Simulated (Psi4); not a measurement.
**C3H7F (2-fluoropropane): PBE0/cc-pVDZ**

What is the energy change on altering one bond length of C3H7F (2-fluoropropane) at PBE0/cc-pVDZ? 

The results are computed with Psi4 1.11.

### Step 1. The structure to begin with

C3H7F has 11 atoms, charge 0, and is taken as a singlet. SMILES: `CC(C)F`. The coordinates come from a PBE0-D4/def2-TZVP relaxation.

Bond lengths: C1–C2 1.508 Å, C2–C3 1.508 Å, C2–F4 1.396 Å, C1–H5 1.091 Å, C1–H6 1.092 Å, C1–H7 1.092 Å, C2–H8 1.096 Å, C3–H9 1.092 Å, C3–H10 1.091 Å, C3–H11 1.092 Å. Some angles: C1–C2–C3 113.9°, C1–C2–F4 108.3°, C3–C2–F4 108.3°, C1–C2–H8 110.1°, C3–C2–H8 110.1°, F4–C2–H8 105.9°, C2–C1–H5 110.6°, C2–C1–H6 110.3°, C2–C1–H7 110.4°, C2–C3–H9 110.4°.

### Step 2. The energy at PBE0/cc-pVDZ

input.json reads:

```json
{
 "schema_name": "qcschema_input",
 "schema_version": 1,
 "molecule": {
  "schema_name": "qcschema_molecule",
  "schema_version": 2,
  "symbols": ["C", "C", "C", "F", "H", "H", "H", "H", "H", "H", "H"],
  "geometry": [-0.44314078, 1.97495277, -1.32847747, -0.90631265, -0.57939003, -0.15363473, 1.18372444, -1.44790816, 1.5773544, -1.16048081, -2.34779574, -2.09457244, -1.96890565, 2.46306903, -2.62671931, -0.34128454, 3.42815216, 0.13417055, 1.33735918, 1.9726851, -2.37349601, -2.71478055, -0.58052387, 0.85736874, 2.98293269, -1.49042699, 0.565784, 0.78858271, -3.33857914, 2.2990408, 1.36589404, -0.16176056, 3.18192085],
  "molecular_charge": 0,
  "molecular_multiplicity": 1,
  "fix_symmetry": "c1",
  "fix_com": true,
  "fix_orientation": true
 },
 "driver": "energy",
 "model": {
  "method": "pbe0",
  "basis": "cc-pVDZ"
 },
 "keywords": {
  "puream": true,
  "e_convergence": 1e-09,
  "d_convergence": 1e-08,
  "scf_type": "pk",
  "dft_radial_points": 99,
  "dft_spherical_points": 590
 }
}
```

Started as:

```
$ psi4 --qcschema input.json -n 1 --memory 1600MB
```

stdout:

```text
[...]
  Running in c1 symmetry.
[...]
  Nuclear repulsion =  133.058599243021121
[...]
  Multiplicity = 1
[...]
  Nalpha       = 17
  Nbeta        = 17
[...]
    Number of basis functions: 91
[...]
   @RKS iter   1:  -217.87354155357230   -2.71207e-01   7.86180e-03 DIIS/ADIIS
[...]
   @RKS iter  11:  -218.14346347594997   -6.53699e-13   1.62853e-09 DIIS
[...]
    Orbital Energies [Eh]
    ---------------------
    Doubly Occupied:
       1A    -24.744844     2A    -10.302129     3A    -10.226518
       4A    -10.226497     5A     -1.205044     6A     -0.811471
       7A     -0.720073     8A     -0.611989     9A     -0.515003
      10A     -0.479979    11A     -0.468159    12A     -0.412232
      13A     -0.406098    14A     -0.396507    15A     -0.382367
      16A     -0.334644    17A     -0.328591
[...]
  @RKS Final Energy:  -218.14346347594997
   => Energetics <=
    Nuclear Repulsion Energy =            133.0585992430211206
    One-Electron Energy =                -561.4739356598070117
    Two-Electron Energy =                 232.3971311517914557
    DFT Exchange-Correlation Energy =     -22.1252582109555753
    Empirical Dispersion Energy =           0.0000000000000000
    VV10 Nonlocal Energy =                  0.0000000000000000
    Total Energy =                       -218.1434634759499716
[...]
 Multipole Moments:
 ------------------------------------------------------------------------------------
     Multipole            Electronic (a.u.)      Nuclear  (a.u.)        Total (a.u.)
 ------------------------------------------------------------------------------------
 L = 1.  Multiply by 2.5417464519 to convert [e a0] to [Debye]
 Dipole X            :         10.0973779           -9.9889033            0.1084746
 Dipole Y            :         19.6238957          -19.1516185            0.4722773
 Dipole Z            :         16.7372832          -16.2416291            0.4956540
 Magnitude           :                                                    0.6931706
[...]
```

The result, in JSON:

```text
{
 "driver": "energy",
 "model": {
  "method": "pbe0",
  "basis": "cc-pVDZ"
 },
 "success": true,
 "return_result": -218.14346347594997,
 "properties": {
  "calcinfo_nbasis": 91,
  "calcinfo_nmo": 91,
  "calcinfo_nalpha": 17,
  "calcinfo_nbeta": 17,
  "calcinfo_natom": 11,
  "nuclear_repulsion_energy": 133.05859924302112,
  "return_energy": -218.14346347594997,
  "scf_one_electron_energy": -561.473935659807,
  "scf_two_electron_energy": 232.39713115179146,
  "scf_xc_energy": -22.125258210955575,
  "scf_dipole_moment": [0.10847458925841025, 0.47227728942984015, 0.4956540242723477],
  "scf_total_energy": -218.14346347594997,
  "scf_iterations": 11
 }
}
```

It took 19 s on 1 thread of Intel Xeon 6975P-C (Granite Rapids), shared host; peak memory 0.89 GiB.

### Step 3. The distorted shape: energy and forces at PBE0/cc-pVDZ

job.py reads:

```python
import psi4

psi4.set_memory(1600000000)
psi4.set_num_threads(1)
psi4.set_output_file('run.log', False)

molecule = psi4.geometry("""
0 1
C     -0.375854     1.045280    -0.620036
C     -0.620954    -0.306420     0.001664
C      0.485046    -0.766020     0.917664
F     -0.755454    -1.242220    -1.025436
H     -1.183254     1.303580    -1.307036
H     -0.321954     1.814280     0.153964
H      0.707700     1.043900    -1.256000
H     -1.577954    -0.307020     0.536664
H      1.437146    -0.788520     0.382364
H      0.275946    -1.766520     1.299564
H      0.581446    -0.085420     1.766764
units angstrom
symmetry c1
""")

options = {'reference': 'rks', 'puream': True, 'e_convergence': 1e-09, 'd_convergence': 1e-08, 'scf_type': 'pk', 'dft_radial_points': 99, 'dft_spherical_points': 590}
psi4.set_options(options)

e, wfn = psi4.gradient('pbe0/cc-pVDZ', return_wfn=True)
psi4.oeprop(wfn, 'QUADRUPOLE', 'MAYER_INDICES', 'DIPOLE', title='PBE0')
print('gradient / Eh bohr^-1')
print(e.np.round(6))
print(f'energy = {wfn.energy():.10f} Eh')
```

Started as:

```
$ python job.py
```

run.log, shortened:

```text
[...]
  Running in c1 symmetry.
[...]
  Nuclear repulsion =  132.459215777304593
[...]
  Multiplicity = 1
[...]
  Nalpha       = 17
  Nbeta        = 17
[...]
    Number of basis functions: 91
[...]
   @RKS iter   1:  -217.86348046081898   -3.14212e-01   7.78257e-03 DIIS/ADIIS
[...]
   @RKS iter  11:  -218.13231291242937   -1.14824e-11   4.40249e-09 DIIS
[...]
    Orbital Energies [Eh]
    ---------------------
    Doubly Occupied:
       1A    -24.745358     2A    -10.304028     3A    -10.242003
       4A    -10.226811     5A     -1.205547     6A     -0.810140
       7A     -0.715835     8A     -0.608611     9A     -0.514275
      10A     -0.480830    11A     -0.467508    12A     -0.412713
      13A     -0.400939    14A     -0.385642    15A     -0.380946
      16A     -0.335532    17A     -0.327955
[...]
  @RKS Final Energy:  -218.13231291242937
   => Energetics <=
    Nuclear Repulsion Energy =            132.4592157773045926
    One-Electron Energy =                -560.2954835264916937
    Two-Electron Energy =                 231.7894369205014300
    DFT Exchange-Correlation Energy =     -22.0854820837437380
    Empirical Dispersion Energy =           0.0000000000000000
    VV10 Nonlocal Energy =                  0.0000000000000000
    Total Energy =                       -218.1323129124293700
[...]
  -Total Gradient:
     Atom            X                  Y                   Z
    ------   -----------------  -----------------  -----------------
       1       -0.053797935051     0.004197559744     0.029093243311
       2       -0.006921475375     0.001833734976     0.005903161213
       3        0.003436082022    -0.001627764465     0.001377545189
       4        0.000246205497     0.001020703873     0.000715544736
       5        0.002049176751    -0.001278581558     0.005557647816
       6       -0.002665854653    -0.004635752172    -0.002786180867
       7        0.057006975740    -0.000326068233    -0.033169555498
       8        0.005099079918    -0.001415706124    -0.003184429694
       9       -0.004693861581     0.000214512406     0.002885651792
      10        0.001067126586     0.005231621923    -0.001893098863
      11       -0.000834412493    -0.003221999354    -0.004503805610
[...]
```

On the terminal:

```text
gradient / Eh bohr^-1
[[-0.053798  0.004198  0.029093]
 [-0.006921  0.001834  0.005903]
 [ 0.003436 -0.001628  0.001378]
 [ 0.000246  0.001021  0.000716]
 [ 0.002049 -0.001279  0.005558]
 [-0.002666 -0.004636 -0.002786]
 [ 0.057007 -0.000326 -0.03317 ]
 [ 0.005099 -0.001416 -0.003184]
 [-0.004694  0.000215  0.002886]
 [ 0.001067  0.005232 -0.001893]
 [-0.000834 -0.003222 -0.004504]]
energy = -218.1323129124 Eh
```

Run time: 26 s. Hardware: 1 thread of Intel Xeon 6975P-C (Granite Rapids), shared host; peak memory 0.89 GiB.

### Step 4. Summary of results

At PBE0/cc-pVDZ:

| quantity | value |
| --- | --- |
| first shape: total energy | -218.14346 Eh |
| first shape: dipole moment | 1.76 D |
| first shape: HOMO energy | -8.94 eV |
| first shape: LUMO energy | 1.96 eV |
| first shape: HOMO–LUMO gap | 10.90 eV |
| distorted shape: total energy | -218.13231 Eh |
| distorted shape: dipole moment | 1.78 D |
| distorted shape: HOMO energy | -8.92 eV |
| distorted shape: LUMO energy | 1.88 eV |
| distorted shape: HOMO–LUMO gap | 10.80 eV |
| distorted shape: largest force on an atom | 3.392 eV/Å |
| energy change with the C1–H7 bond stretched from 1.092 to 1.256 Å | 0.303 eV |

In words: With the C1–H7 bond stretched from 1.092 to 1.256 Å the energy rises by 0.30 eV (7.0 kcal/mol). The first shape isn't relaxed at this level, so the change isn't measured from a minimum.
